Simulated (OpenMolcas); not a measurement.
**A workflow on Si2 (disilicon)**

Aim: a single-point energy (UHF/STO-3G), then the energy (CASSCF(2,2)/STO-3G), then a single-point energy (CASPT2(2,2)/STO-3G), then a single-point energy (SC-NEVPT2(2,2)/STO-3G), then the energy (MRCI(2,2)/STO-3G) of Si2 (disilicon). 

Program for the calculation: OpenMolcas 26.06.

2 further runs of the same task are left out: 2 set aside as unsound or not needed.

## Step 1: Starting point

Si2: 2 atoms, total charge 0, spin state triplet. SMILES: `[Si]=[Si]`. Geometry: relaxed at GFN2-xTB.

Bond lengths: Si1–Si2 2.174 Å.

## Step 2: The energy at UHF/STO-3G (run 1)

Input file step1.inp:

```
>>> EXPORT MOLCAS_PRINT=2

&GATEWAY
  BasLib = $CurrDir
  Coord
  2
  angstrom
  Si       0.000000       0.000000       0.000000
  Si       0.000000       0.000000       2.174210
  Basis = STO-3G
  Group = NoSym

&SEWARD

&SCF
  UHF
  Spin = 3
  Scramble = 0.25
  PrOrbitals = 1 1
```

The basis set STO-3G is read from a file made from the Basis Set Exchange's data (not shown).

The run is started by

```sh
$ export MOLCAS_MEM=1860
$ pymolcas step1.inp > step1.log
```

Log:

```text
--- Start Module: gateway ---
[...]
--- Stop Module: gateway /rc=_RC_ALL_IS_WELL_ ---
--- Start Module: seward ---
[...]
      Basis functions           18
--- Stop Module: seward /rc=_RC_ALL_IS_WELL_ ---
--- Start Module: scf ---
[...]
       Convergence after  33 Iterations
[...]
::    Total SCF energy                               -571.0117589642
[...]
      Total spin, S                                     1.0007843486
[...]
      Total electronic charge=   28.000000
      Total            charge=   -0.000000
[...]
      Dipole Moment (debye):
      Origin of the operator (angstrom)=    0.0000    0.0000    1.0871
                   X= -1.9150E-04               Y= -9.9433E-05               Z=  1.0277E-05           Total=  2.1602E-04
      Quadrupole Moment (debye*angstrom):
[...]
--- Stop Module: scf /rc=_RC_ALL_IS_WELL_ ---
[...]
```

It took 2.2 s on 1 thread of Arm Neoverse V1, shared host; peak memory 0.37 GiB.

## Step 3: The energy at CASSCF(2,2)/STO-3G (run 2)

Input file step2.inp:

```
>>> EXPORT MOLCAS_PRINT=2
&GATEWAY
BasLib = $CurrDir
Coord
2
angstrom
Si       0.000000       0.000000       0.000000
Si       0.000000       0.000000       2.174210
Basis = STO-3G
Group = NoSym
&SEWARD
&RASSCF
FileOrb = $CurrDir/step1.UnaOrb
Spin = 3
Nactel = 2 0 0
Inactive = 13
Ras2 = 2
OrbListing = Nothing
OrbAppear = Compact
```

The basis set STO-3G is read from a file made from the Basis Set Exchange's data (not shown).

The run is started by

```sh
$ export MOLCAS_MEM=1860
$ pymolcas step2.inp > step2.log
```

Log:

```text
--- Start Module: gateway ---
[...]
--- Stop Module: gateway /rc=_RC_ALL_IS_WELL_ ---
--- Start Module: seward ---
[...]
      Basis functions           18
--- Stop Module: seward /rc=_RC_ALL_IS_WELL_ ---
--- Start Module: rasscf ---
[...]
      Number of active orbitals                  2
[...]
      Spin quantum number                      1.0
[...]
      Active orbitals                            2
[...]
      Number of CSFs                             1
[...]
      Number of root(s) required                 1
[...]
      Convergence after  9 iterations
[...]
      printout of CI-coefficients larger than  0.05 for root  1
      energy=    -571.011111
      conf/sym  11     Coeff  Weight
             1  uu   1.00000 1.00000
      Natural orbitals and occupation numbers for root  1
      sym 1:   1.000000   1.000000
      ************************************************************************************************************************
      *                                                    Final results                                                     *
[...]
::    RASSCF root number  1 Total energy:   -571.01111148
[...]
      Total electronic charge=   28.000000
      Total            charge=   -0.000000
[...]
      Dipole Moment (debye):
      Origin of the operator (angstrom)=    0.0000    0.0000    1.0871
                   X= -4.5356E-05               Y= -3.0632E-05               Z= -1.1601E-05           Total=  5.5947E-05
      Quadrupole Moment (debye*angstrom):
[...]
--- Stop Module: rasscf /rc=_RC_ALL_IS_WELL_ ---
[...]
```

It took 1.8 s on 1 thread of Arm Neoverse V1, shared host; peak memory 0.37 GiB.

## Step 4: The energy at CASPT2(2,2)/STO-3G (run 3)

Input file step3.inp:

```
&GATEWAY
BasLib=$CurrDir
Coord
2
angstrom
Si       0.000000       0.000000       0.000000
Si       0.000000       0.000000       2.174210
Basis=STO-3G
Group=NoSym
&SEWARD
&RASSCF
FileOrb=$CurrDir/step2.RasOrb
Spin=3
Nactel=2 0 0
Inactive=13
Ras2=2
OrbListing=Nothing
OrbAppear=Compact
&CASPT2
Imaginary=0.1
Frozen=10
```

The basis set STO-3G is read from a file made from the Basis Set Exchange's data (not shown).

The run is started by

```sh
$ export MOLCAS_MEM=1860
$ pymolcas step3.inp > step3.log
```

Log:

```text
--- Start Module: gateway ---
[...]
--- Stop Module: gateway /rc=_RC_ALL_IS_WELL_ ---
[...]
      Basis functions           18
[...]
--- Start Module: rasscf ---
[...]
      Number of active orbitals                  2
[...]
      Spin quantum number                      1.0
[...]
      Active orbitals                            2
[...]
      Number of CSFs                             1
[...]
      Number of root(s) required                 1
[...]
      Convergence after  4 iterations
[...]
      printout of CI-coefficients larger than  0.05 for root  1
      energy=    -571.011111
      conf/sym  11     Coeff  Weight
             1  uu   1.00000 1.00000
      Natural orbitals and occupation numbers for root  1
      sym 1:   1.000000   1.000000
      ************************************************************************************************************************
      *                                                    Final results                                                     *
[...]
::    RASSCF root number  1 Total energy:   -571.01111148
[...]
      Total electronic charge=   28.000000
      Total            charge=   -0.000000
[...]
      Dipole Moment (debye):
      Origin of the operator (angstrom)=    0.0000    0.0000    1.0871
                   X= -3.3110E-05               Y= -2.0972E-05               Z= -4.5891E-06           Total=  3.9460E-05
      Quadrupole Moment (debye*angstrom):
[...]
--- Stop Module: rasscf /rc=_RC_ALL_IS_WELL_ ---
--- Start Module: caspt2 ---
[...]
      E2 (Variational):          -0.0494895408
      Total energy:            -571.0606010223
[...]
      Reference weight:           0.96011
[...]
::    CASPT2 Root  1     Total energy:   -571.06060102
[...]
--- Stop Module: caspt2 /rc=_RC_ALL_IS_WELL_ ---
[...]
```

Wall time 1.8 s (1 thread of Arm Neoverse V1, shared host); peak memory 0.37 GiB.

## Step 5: A single-point energy at SC-NEVPT2(2,2)/STO-3G (run 4)

Input file step4.input:

```
>>> EXPORT MOLCAS_PRINT=2

&gateway
 baslib
 $CurrDir
 coord
 2
 angstrom
 Si       0.000000       0.000000       0.000000
 Si       0.000000       0.000000       2.174210
 basis
 STO-3G
 group
 NoSym

&seward

&rasscf
 fileorb
 $CurrDir/step2.RasOrb
 spin
 3
 nactel
 2 0 0
 inactive
 13
 ras2
 2
 orblisting
 Nothing
 orbappear
 Compact

&caspt2
 sc-nevpt2
 frozen
 10
```

The basis set STO-3G is read from a file made from the Basis Set Exchange's data (not shown).

The run is started by

```sh
$ export MOLCAS_MEM=1860
$ pymolcas step4.input > step4.log
```

Log:

```text
--- Start Module: gateway ---

                                              &GATEWAY

                       available to each process: 1.9 GB of memory, 1 thread

 Basis Set     1 Label: SI.STO-3G
 Basis set is read from library:.
 basistype.tbl is not found

++    Symmetry information:
      ---------------------

                    Character Table for C1

                             E
                    a        1  x, y, xy, Rz, z, xz, Ry, yz, Rx, I
--

++    Basis set information:
      ----------------------

[... 159 lines left out ...]
      Note: transformation to natural orbitals
[... 7 lines left out ...]
      Natural orbitals and occupation numbers for root  1
[... 20 lines left out ...]
      Final state energy(ies):
[... 60 lines left out ...]
      Natural orbitals for root   1 are written to the RASORB.1 file
[... 75 lines left out ...]
 Compute H0 matrices for state    1
[... 14 lines left out ...]
--- Stop Module: caspt2 /rc=-6 ---

.########################.
.# Non-zero return code #.
.########################.

    Timing: Wall=1.50 User=1.12 System=0.37
```

Wall time 1.8 s (1 thread of Arm Neoverse V1, shared host); peak memory 0.37 GiB.

The run ended with an error.

## Step 6: The energy at MRCI(2,2)/STO-3G (run 5)

Input file step5.inp:

```
&GATEWAY
BasLib=$CurrDir
Coord
2
angstrom
Si       0.000000       0.000000       0.000000
Si       0.000000       0.000000       2.174210
Basis=STO-3G
Group=NoSym
&SEWARD
&RASSCF
FileOrb=$CurrDir/step2.RasOrb
Spin=3
Nactel=2 0 0
Inactive=13
Ras2=2
OrbListing=Nothing
OrbAppear=Compact
&MOTRA
LumOrb
Frozen=10
&GUGA
Electrons=8
Spin=3
Inactive=3
Active=2
CIAll=1
&MRCI
SDCI
```

The basis set STO-3G is read from a file made from the Basis Set Exchange's data (not shown).

The run is started by

```sh
$ export MOLCAS_MEM=1860
$ pymolcas step5.inp > step5.log
```

Log:

```text
--- Start Module: gateway ---
[...]
--- Stop Module: gateway /rc=_RC_ALL_IS_WELL_ ---
[...]
      Basis functions           18
[...]
      Number of active orbitals                  2
[...]
      Spin quantum number                      1.0
[...]
      Active orbitals                            2
[...]
      Number of CSFs                             1
[...]
      Number of root(s) required                 1
[...]
      Convergence after  4 iterations
[...]
      printout of CI-coefficients larger than  0.05 for root  1
      energy=    -571.011111
      conf/sym  11     Coeff  Weight
             1  uu   1.00000 1.00000
      Natural orbitals and occupation numbers for root  1
      sym 1:   1.000000   1.000000
      ************************************************************************************************************************
      *                                                    Final results                                                     *
[...]
::    RASSCF root number  1 Total energy:   -571.01111148
[...]
      Dipole Moment (debye):
      Origin of the operator (angstrom)=    0.0000    0.0000    1.0871
                   X= -3.3110E-05               Y= -2.0972E-05               Z= -4.5891E-06           Total=  3.9460E-05
      Quadrupole Moment (debye*angstrom):
[...]
--- Start Module: guga ---
[...]
--- Stop Module: guga /rc=_RC_ALL_IS_WELL_ ---
--- Start Module: mrci ---
[...]
       (But an ACPF correction will be computed)
       USE THE DEFAULT ACPF G-VALUE GFAC=  0.25000000000000000
[...]
                      CI ENERGY:  -571.08461184
[...]
                ACPF CORRECTION:    -0.00960835
[...]
      Total electronic charge=   28.000000
      Total            charge=   -0.000000
[...]
     ACPF CORRECTION:     -0.00960835
[...]
  CI State   1     Total energy:   -571.08461184     QDav:     -0.01339481     QACPF:     -0.00960835
[...]
```

Run time: 1.8 s. Hardware: 1 thread of Arm Neoverse V1, shared host; peak memory 0.37 GiB.

## Step 7: Summary of results

| quantity | value |
| --- | --- |
| run 1, UHF/STO-3G: total energy | -571.01176 Eh |
| run 1, UHF/STO-3G: dipole moment | 0.00 D |
| run 1, UHF/STO-3G: HOMO energy (highest over α and β) | -2.95 eV |
| run 1, UHF/STO-3G: LUMO energy (lowest over α and β) | 6.38 eV |
| run 1, UHF/STO-3G: ⟨S²⟩ | 2.002 |
| run 2, CASSCF(2,2)/STO-3G: total energy | -571.01111 Eh |
| run 2, CASSCF(2,2)/STO-3G: dipole moment (CASSCF density) | 0.00 D |
| run 3, CASPT2(2,2)/STO-3G: total energy | -571.06060 Eh |
| run 3, CASPT2(2,2)/STO-3G: dipole moment (CASSCF density) | 0.00 D |
| run 5, MRCI(2,2)/STO-3G: total energy | -571.08461 Eh |
| run 5, MRCI(2,2)/STO-3G: dipole moment (CASSCF density) | 0.00 D |
| run 4, SC-NEVPT2(2,2)/STO-3G | no result (crashed) |

In words: 1 of the 5 runs did not end normally.
